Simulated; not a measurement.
1T (CdI2-type) TiS2, treated with r²SCAN+rVV10 (plane waves, PAW).

Numerical settings: plane-wave cutoff 560 eV, 18×18×10 k mesh (along the axes of the cell as run), Fermi–Dirac smearing 0.05 eV, no spin polarisation, scalar-relativistic PAW data made under PBE.

Properties against volume:

Shape and atoms are relaxed at each volume.

| V (Å³/atom) | P (GPa) | direct gap at Γ (eV) | smallest gap on the k mesh (eV) | c (Å) |
|---|---|---|---|---|
| 18.498 | 1.62 | 0.585 | 0.039 | 5.581 |
| 18.883 | 0.73 | 0.604 | 0.092 | 5.659 |
| 19.268 | 0.00 | 0.613 | 0.131 | 5.740 |
| 19.654 | -0.58 | 0.622 | 0.166 | 5.826 |
| 20.039 | -1.02 | 0.629 | 0.197 | 5.916 |

The fundamental gap (0.13 eV at the equilibrium volume, on the SCF mesh) lies elsewhere than Γ–Γ.

Note: the bulk modulus comes from volumes at which shape and atoms were relaxed.
